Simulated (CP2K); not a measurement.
# C2H4FO (SMILES [CH2]OCF) at PM3

What is the vertical ionisation energy of C2H4FO at PM3? 

The calculation is run with CP2K 2026.2.

2 further runs of the same task are left out: 2 set aside as unsound or not needed.

### Step 1. The molecule

The species is C2H4FO (8 atoms), meant as a doublet with charge 0. SMILES: `[CH2]OCF`. Geometry: relaxed at GFN2-xTB. This is one conformer, not always the lowest.

Bond lengths: C1–O2 1.371 Å, O2–C3 1.368 Å, C3–F4 1.376 Å, C1–H5 1.074 Å, C1–H6 1.070 Å, C3–H7 1.096 Å, C3–H8 1.103 Å. Angles: C1–O2–C3 116.4°, O2–C3–F4 111.1°, O2–C1–H5 119.4°, O2–C1–H6 113.4°, O2–C3–H7 108.1°, O2–C3–H8 113.0°, F4–C3–H7 107.0°, F4–C3–H8 105.7°, H5–C1–H6 122.1°, H7–C3–H8 111.7°.

### Step 2. Energy and forces at PM3

The input, molecule.xyz:

```xyz
8

C     -0.192180     1.316400    -0.133730
O     -0.741060     0.130060     0.279230
C      0.089300    -0.957440     0.276260
F      0.414800    -1.328010    -1.008520
H      0.742260     1.309030    -0.662380
H     -0.913050     2.097200    -0.262020
H     -0.449170    -1.798890     0.726260
H      1.049100    -0.768350     0.784890
```

The input, mol.inp:

```
&global
   project mol
   run_type ENERGY_FORCE
   print_level MEDIUM
&end global

&force_eval
   method QS
   &dft
      charge 0
      multiplicity 2
      spin_polarized T
      &qs
         method PM3
         eps_default 1.0E-10
         &se
            &coulomb
               cutoff [angstrom] 50
               rc_range [angstrom] 0
            &end coulomb
            &exchange
               cutoff [angstrom] 50
               rc_range [angstrom] 0
            &end exchange
         &end se
      &end qs
      &poisson
         periodic NONE
         poisson_solver ANALYTIC
      &end poisson
      &scf
         scf_guess ATOMIC
         eps_scf 1.0E-07
         max_scf 80
         &diagonalization
            algorithm STANDARD
         &end diagonalization
         &mixing
            method DIRECT_P_MIXING
            alpha 0.4
         &end mixing
      &end scf
      &print
         &moments
            periodic F
            reference COM
            max_moment 1
         &end moments
         &mo ON
            energies T
            occupation_numbers T
            ndigits 6
            &each
               qs_scf 0
            &end each
            add_last NUMERIC
         &end mo
         &hirshfeld OFF
         &end hirshfeld
      &end print
   &end dft
   &subsys
      &cell
         abc [angstrom] 14 15.9 13.8
         periodic NONE
      &end cell
      &topology
         coord_file_name molecule.xyz
         coord_file_format XYZ
         &center_coordinates
         &end center_coordinates
      &end topology
   &end subsys
   &print
      &forces ON
      &end forces
   &end print
&end force_eval
```

Run with:

```
$ OMP_NUM_THREADS=1 cp2k.psmp -i mol.inp > mol.out 2>&1
```

Output:

```text
CP2K| version string:                                       CP2K version 2026.2
[...]
 GLOBAL| Method name                                                        CP2K
[...]
 GLOBAL| Run type                                                   ENERGY_FORCE
[...]
                             - Atoms:                                          8
[...]
                             - Spherical basis functions:                     20
[...]
 Number of electrons:                                                         13
[...]
     1 P_Mix/Diag. 0.40E+00    0.0     0.34850018       -32.4423368369 -3.24E+01
[...]
    22 DIIS/Diag.  0.72E-07    0.0     0.00000005       -37.9151044552 -1.28E-13
  *** SCF run converged in    22 steps ***
  Core-core repulsion energy [eV]:                           1650.92168178665906
  Core Hamiltonian energy [eV]:                             -1694.21593356304288
  Two-electron integral energy [eV]:                        -1976.85641902856287
  Electronic energy [eV]:                                   -2682.64414307732432
  Total energy [eV]:                                        -1031.72246129066525
  Atomic reference energy [eV]:                              1028.87277173691291
  Heat of formation [kcal/mol]:                               -65.71540746698778
[...]
 SE_DIPOLE| Moment [Debye]         -0.56493419      -0.16106821      -0.73523451
 SE_DIPOLE| Derivative [a.u.]       0.00000000       0.00000000       0.00000000
 ENERGY| Total FORCE_EVAL ( QS ) energy [hartree]            -37.915104455155621
 FORCES| Atomic forces [hartree/bohr]
 FORCES|   Atom     x               y               z               |f|
 FORCES|      1 -5.23354483E-03 -2.29615791E-02  2.52191450E-03   2.36851042E-02
 FORCES|      2 -1.46907561E-02  3.53200718E-02 -1.21393220E-02   4.01333892E-02
 FORCES|      3  3.58327977E-02 -3.27189421E-02 -1.49280485E-02   5.07677574E-02
 FORCES|      4 -1.21979111E-02  1.33807196E-02  1.89590837E-02   2.62160170E-02
 FORCES|      5  6.74843116E-03  2.96607868E-03 -1.55970053E-03   7.53469386E-03
 FORCES|      6 -5.81102342E-03  3.18409034E-03  2.59517200E-03   7.11627306E-03
 FORCES|      7 -4.49523735E-03  2.06221434E-03  2.55148295E-03   5.56506532E-03
 FORCES|      8 -1.52756093E-04 -1.23265353E-03  1.99941780E-03   2.35381408E-03
 FORCES| Sum    -6.10622664E-16  3.60822483E-16  5.41233725E-16
 FORCES| Total atomic force                                       8.92180949E-16
[...]
```

Wall time 0.46 s (1 thread of Arm Neoverse N1, shared host); peak memory 0.13 GiB.

### Step 3. The singlet cation

molecule.xyz is that of step 2.

The input, gas.inp:

```
&force_eval
   method Quickstep
   &dft
      charge 1
      &qs
         method PM3
         eps_default 1.0E-10
         &se
            &coulomb
               cutoff [angstrom] 50
               rc_range [angstrom] 0
            &end
            &exchange
               cutoff [angstrom] 50
               rc_range [angstrom] 0
            &end
         &end
      &end
      &poisson
         periodic NONE
         poisson_solver ANALYTIC
      &end
      &scf
         scf_guess ATOMIC
         eps_scf 1.0E-07
         max_scf 40
         &ot
            minimizer CG
            preconditioner FULL_ALL
         &end
         &outer_scf
            eps_scf 1.0E-07
            max_scf 8
         &end
      &end
      &print
         &moments
            periodic F
            reference COM
            max_moment 1
         &end
         &mo_cubes
            nlumo 3
            nhomo -1
            write_cube F
         &end
         &hirshfeld OFF
         &end
      &end
   &end
   &subsys
      &cell
         abc 14 15.9 13.8
         periodic NONE
      &end
      &topology
         coord_file_name molecule.xyz
         coord_file_format XYZ
         &center_coordinates
         &end
      &end
   &end
   &print
      &forces ON
      &end
   &end
&end

&global
   project gas
   run_type ENERGY_FORCE
   print_level MEDIUM
&end
```

Run with:

```
$ OMP_NUM_THREADS=1 cp2k.psmp -i gas.inp -o gas.out
```

Output:

```text
CP2K| version string:                                       CP2K version 2026.2
[...]
 GLOBAL| Method name                                                        CP2K
[...]
 GLOBAL| Run type                                                   ENERGY_FORCE
[...]
                             - Atoms:                                          8
[...]
                             - Spherical basis functions:                     20
[...]
 Number of electrons:                                                         24
[...]
     1 OT CG       0.15E+00    0.0     0.44980683       -33.3275393608 -3.33E+01
[...]
     2 OT CG       0.38E+00    0.0     0.00000007       -37.5848987963 -6.25E-12
  *** SCF run converged in     2 steps ***
  Core-core repulsion energy [eV]:                           1650.92168178665906
  Core Hamiltonian energy [eV]:                             -1655.35167333080585
  Two-electron integral energy [eV]:                        -2036.61423362096139
  Electronic energy [eV]:                                   -2673.65879014128677
  Total energy [eV]:                                        -1022.73710835462737
  Atomic reference energy [eV]:                              1028.87277173691291
  Heat of formation [kcal/mol]:                               141.49177011799267
[...]
 SE_DIPOLE| Moment [Debye]         -0.11768974      -5.38265326      -1.75610344
 SE_DIPOLE| Derivative [a.u.]       0.00000000       0.00000000       0.00000000
 *** WARNING in qs_scf_post_se.F:140 :: Printing of MO cube files not ***
 *** implemented for Semi-Empirical method.                           ***
 ENERGY| Total FORCE_EVAL ( QS ) energy [hartree]            -37.584898796251935
 FORCES| Atomic forces [hartree/bohr]
 FORCES|   Atom     x               y               z               |f|
 FORCES|      1 -5.80352341E-02 -9.81369255E-02 -6.50635952E-04   1.14014770E-01
 FORCES|      2  1.96905859E-02  1.24321467E-01 -3.06985721E-02   1.29560599E-01
 FORCES|      3  5.15481977E-02 -6.65486627E-02 -2.56484235E-02   8.79987660E-02
 FORCES|      4 -1.70331761E-02  2.13966883E-02  2.96032162E-02   4.03025776E-02
 FORCES|      5  1.87632465E-02  5.40810979E-03  5.81407108E-03   2.03742605E-02
 FORCES|      6 -7.74008495E-03  1.35650969E-02  1.19681644E-02   1.96763241E-02
 FORCES|      7 -7.89592503E-03 -9.15918749E-05  4.83293586E-03   9.25803922E-03
 FORCES|      8  7.02390082E-04  8.58177054E-05  4.77924396E-03   4.83134447E-03
 FORCES| Sum    -1.22124533E-15 -4.02455846E-16  1.49880108E-15
 FORCES| Total atomic force                                       1.97479506E-15
[...]
```

Wall time 1.1 s (1 thread of Arm Neoverse N1, shared host); peak memory 0.14 GiB.

### Step 4. What came out

Level: PM3.

```
                                                 quantity           value
                             doublet C2H4FO: total energy    -37.91510 Eh
                            doublet C2H4FO: dipole moment          0.94 D
       doublet C2H4FO: HOMO energy (highest over α and β)        -9.33 eV
doublet C2H4FO: heat of formation at this unrelaxed shape  -65.7 kcal/mol
                 doublet C2H4FO: largest force on an atom      2.611 eV/Å
                             singlet cation: total energy    -37.58490 Eh
singlet cation: heat of formation at this unrelaxed shape  141.5 kcal/mol
                 singlet cation: largest force on an atom      6.662 eV/Å
       vertical ionisation energy (to the singlet cation)        8.985 eV
```

**Reading.** Removing an electron at fixed nuclei costs 8.99 eV (207 kcal/mol). The largest force (doublet C2H4FO) is 2.61 eV/Å: the shape isn't a stationary point for this species at this level. Only the singlet of the ionised species was computed; a triplet could lie lower.
